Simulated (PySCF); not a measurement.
CH3F, triplet, at the geometry of the source list (a higher spin typed on purpose: for a closed-shell molecule this is an excited state) (in this run its highest filled SCF level lies above zero, so its values depend strongly on the basis, on diffuse functions most of all); CCSD(T)/STO-3G (PySCF).

Input for PySCF:
```python
from pyscf import gto, scf, cc

mol = gto.M(
    atom='''
C    -0.068600    0.010300    0.007200
F     1.272400   -0.191100   -0.132900
H    -0.326100   -0.144400    1.055800
H    -0.290900    1.033000   -0.300300
H    -0.586800   -0.707800   -0.629800
''',
    basis='sto-3g',
    charge=0,
    spin=2,
    verbose=4,
)

mf = scf.UHF(mol)
mf.kernel()

mycc = cc.CCSD(mf)
mycc.direct = True
mycc.kernel()
et = mycc.ccsd_t()
print('E(CCSD(T)) = %.10f' % (mycc.e_tot + et))
mf.analyze()
```

Output, abridged:

```
PySCF version 2.14.0

[INPUT] verbose = 4
[INPUT] num. atoms = 5
[INPUT] num. electrons = 18
[INPUT] charge = 0
[INPUT] spin (= nelec alpha-beta = 2S) = 2
[INPUT] symmetry False subgroup None
[INPUT] Mole.unit = angstrom
[INPUT] Symbol           X                Y                Z      unit          X                Y                Z       unit  Magmom
[INPUT]  1 C     -0.068600000000   0.010300000000   0.007200000000 AA   -0.129635212145   0.019464179083   0.013606028097 Bohr   0.0
[INPUT]  2 F      1.272400000000  -0.191100000000  -0.132900000000 AA    2.404487520897  -0.361126662404  -0.251144601955 Bohr   0.0
[INPUT]  3 H     -0.326100000000  -0.144400000000   1.055800000000 AA   -0.616239689221  -0.272876452387   1.995172842316 Bohr   0.0
[INPUT]  4 H     -0.290900000000   1.033000000000  -0.300300000000 AA   -0.549721329636   1.952087086676  -0.567484755207 Bohr   0.0
[INPUT]  5 H     -0.586800000000  -0.707800000000  -0.629800000000 AA   -1.108891289895  -1.337548150967  -1.190149513251 Bohr   0.0

nuclear repulsion = 37.7476420864352
number of shells = 9
number of NR pGTOs = 39
number of NR cGTOs = 13
basis = sto-3g
ecp = {}

******** <class 'pyscf.scf.uhf.UHF'> ********
method = UHF
initial guess = minao
damping factor = 0
level_shift factor = 0
DIIS = <class 'pyscf.scf.diis.CDIIS'>
diis_start_cycle = 1
diis_space = 8
diis_damp = 0
SCF conv_tol = 1e-09
SCF conv_tol_grad = None
SCF max_cycles = 50
direct_scf = True
direct_scf_tol = 1e-13
number electrons alpha = 10  beta = 8
Set gradient conv threshold to 3.16228e-05
init E= -137.130085590544

cycle= 1 E= -136.547375422405  delta_E= 0.583  |g|= 0.286  |ddm|= 2.28

cycle= 2 E= -136.709271947569  delta_E= -0.162  |g|= 0.165  |ddm|= 0.75
cycle= 3 E= -136.741415834301  delta_E= -0.0321  |g|= 0.0996  |ddm|= 0.259
cycle= 4 E= -136.765601734421  delta_E= -0.0242  |g|= 0.0402  |ddm|= 0.308
cycle= 5 E= -136.769617432727  delta_E= -0.00402  |g|= 0.0112  |ddm|= 0.151
cycle= 6 E= -136.769860051163  delta_E= -0.000243  |g|= 0.00481  |ddm|= 0.0386
cycle= 7 E= -136.769905361031  delta_E= -4.53e-05  |g|= 0.00143  |ddm|= 0.0241
cycle= 8 E= -136.769908217292  delta_E= -2.86e-06  |g|= 0.000376  |ddm|= 0.0063
cycle= 9 E= -136.769908451014  delta_E= -2.34e-07  |g|= 0.000206  |ddm|= 0.00183
cycle= 10 E= -136.769908549762  delta_E= -9.87e-08  |g|= 5.46e-05  |ddm|= 0.0013
cycle= 11 E= -136.769908553657  delta_E= -3.9e-09  |g|= 1.17e-05  |ddm|= 0.000162
cycle= 12 E= -136.769908553985  delta_E= -3.28e-10  |g|= 4.49e-06  |ddm|= 7.64e-05
Extra cycle  E= -136.769908554028  delta_E= -4.27e-11  |g|= 3.81e-06  |ddm|= 7.53e-06
converged SCF energy = -136.769908554028  <S^2> = 2.0075037  2S+1 = 3.0049983

******** <class 'pyscf.cc.uccsd.UCCSD'> ********
CC2 = 0
CCSD nocc = (np.int64(10), np.int64(8)), nmo = (13, 13)
max_cycle = 50
direct = 1
conv_tol = 1e-07
conv_tol_normt = 1e-06
diis_space = 6
diis_start_cycle = 0
diis_start_energy_diff = 1e+09
Init t2, MP2 energy = -0.0447961168400056
Init E_corr(UCCSD) = -0.044796116856866
cycle = 1  E_corr(UCCSD) = -0.0579532772273147  dE = -0.0131571604  norm(t1,t2) = 0.0451842
cycle = 2  E_corr(UCCSD) = -0.0626576648236156  dE = -0.0047043876  norm(t1,t2) = 0.0216843
cycle = 3  E_corr(UCCSD) = -0.0665831200823777  dE = -0.00392545526  norm(t1,t2) = 0.0127635
cycle = 4  E_corr(UCCSD) = -0.0667055753263394  dE = -0.000122455244  norm(t1,t2) = 0.00466326
cycle = 5  E_corr(UCCSD) = -0.0667527188014947  dE = -4.71434752e-05  norm(t1,t2) = 0.00143476
cycle = 6  E_corr(UCCSD) = -0.0667536823068118  dE = -9.63505317e-07  norm(t1,t2) = 0.000853858
cycle = 7  E_corr(UCCSD) = -0.0667519338224231  dE = 1.74848439e-06  norm(t1,t2) = 0.000425458
cycle = 8  E_corr(UCCSD) = -0.0667567672482518  dE = -4.83342583e-06  norm(t1,t2) = 0.000191581
cycle = 9  E_corr(UCCSD) = -0.0667611906749476  dE = -4.4234267e-06  norm(t1,t2) = 0.000103994
cycle = 10  E_corr(UCCSD) = -0.0667601140812324  dE = 1.07659372e-06  norm(t1,t2) = 4.54073e-05
cycle = 11  E_corr(UCCSD) = -0.0667597422780599  dE = 3.71803172e-07  norm(t1,t2) = 1.71831e-05
cycle = 12  E_corr(UCCSD) = -0.0667599639486323  dE = -2.21670572e-07  norm(t1,t2) = 9.28754e-06
cycle = 13  E_corr(UCCSD) = -0.0667603463346346  dE = -3.82386002e-07  norm(t1,t2) = 5.32203e-06
cycle = 14  E_corr(UCCSD) = -0.0667603737203405  dE = -2.73857059e-08  norm(t1,t2) = 1.89142e-06
cycle = 15  E_corr(UCCSD) = -0.0667603428657002  dE = 3.08546403e-08  norm(t1,t2) = 9.67551e-07
UCCSD converged
E(UCCSD) = -136.8366688968935  E_corr = -0.06676034286570019
UCCSD(T) correction = -0.000346566058698998
E(CCSD(T)) = -136.8370154630
**** SCF Summaries ****
Total Energy =                        -136.769908554027836
Nuclear Repulsion Energy =              37.747642086435221
One-electron Energy =                 -264.821287570525215
Two-electron Energy =                   90.303736930062129
Two-electron Coulomb Energy =          106.850042257643608
DFT Exchange-Correlation Energy =      -16.546305327581479
**** MO energy ****
                             alpha | beta                alpha | beta
MO #1   energy= -26.1685087776653  | -26.1181956814716  occ= 1 | 1
MO #2   energy= -10.9254691933141  | -10.8917903564614  occ= 1 | 1
MO #3   energy= -1.71369832791048  | -1.46582011140435  occ= 1 | 1
MO #4   energy= -0.919041422691023 | -0.814837164087388 occ= 1 | 1
MO #5   energy= -0.788489974047512 | -0.625826979608691 occ= 1 | 1
MO #6   energy= -0.707998397419329 | -0.564189230902301 occ= 1 | 1
MO #7   energy= -0.695255492783093 | -0.479348694591002 occ= 1 | 1
MO #8   energy= -0.469792740792994 | -0.420586261147508 occ= 1 | 1
MO #9   energy= -0.450031404644046 | 0.233985114476036  occ= 1 | 0
MO #10  energy= 0.00506626222030482 | 0.706842878182581  occ= 1 | 0
MO #11  energy= 0.757475976323317  | 0.803539919471108  occ= 0 | 0
MO #12  energy= 0.760438036853885  | 0.811572628881408  occ= 0 | 0
MO #13  energy= 0.771247115033081  | 0.812582191199895  occ= 0 | 0

To work with the spin densities directly, `use mulliken_meta_spin()` only printing them here.

 ** Mulliken spin pop alpha/beta on meta-lowdin orthogonal AOs **
 ** Mulliken Spin Density (per AO)  **
spin_pop of  0 C 1s       -0.00002
spin_pop of  0 C 2s        0.12707
spin_pop of  0 C 2px       0.62668
spin_pop of  0 C 2py       0.04862
spin_pop of  0 C 2pz       0.05816
spin_pop of  1 F 1s        0.00001
spin_pop of  1 F 2s        0.07051
spin_pop of  1 F 2px       0.23166
spin_pop of  1 F 2py       0.87880
spin_pop of  1 F 2pz       0.06221
spin_pop of  2 H 1s       -0.06071
spin_pop of  3 H 1s       -0.02445
spin_pop of  4 H 1s       -0.01854
 ** Mulliken Spin Density (per atom)  **
spin density of  0 C =      0.86051
spin density of  1 F =      1.24320
spin density of  2 H =     -0.06071
spin density of  3 H =     -0.02445
spin density of  4 H =     -0.01854
 ** Mulliken pop alpha/beta on meta-lowdin orthogonal AOs **
 ** Mulliken pop       alpha | beta **
pop of  0 C 1s        0.99988 | 0.99991
pop of  0 C 2s        0.58741 | 0.46034
pop of  0 C 2px       0.92280 | 0.29612
pop of  0 C 2py       0.52788 | 0.47926
pop of  0 C 2pz       0.52955 | 0.47139
pop of  1 F 1s        1.00000 | 0.99999
pop of  1 F 2s        0.99983 | 0.92932
pop of  1 F 2px       0.99761 | 0.76595
pop of  1 F 2py       0.99460 | 0.11580
pop of  1 F 2pz       0.99366 | 0.93144
pop of  2 H 1s        0.47597 | 0.53668
pop of  3 H 1s        0.48469 | 0.50914
pop of  4 H 1s        0.48611 | 0.50465
In total            10.00000 | 8.00000
 ** Mulliken atomic charges   ( Nelec_alpha | Nelec_beta ) **
charge of  0C =     -0.27455  (     3.56753      2.70702 )
charge of  1F =      0.27180  (     4.98570      3.74250 )
charge of  2H =     -0.01265  (     0.47597      0.53668 )
charge of  3H =      0.00616  (     0.48469      0.50914 )
charge of  4H =      0.00924  (     0.48611      0.50465 )
Dipole moment(X, Y, Z, Debye):  1.40192, -0.20381, -0.26551
```
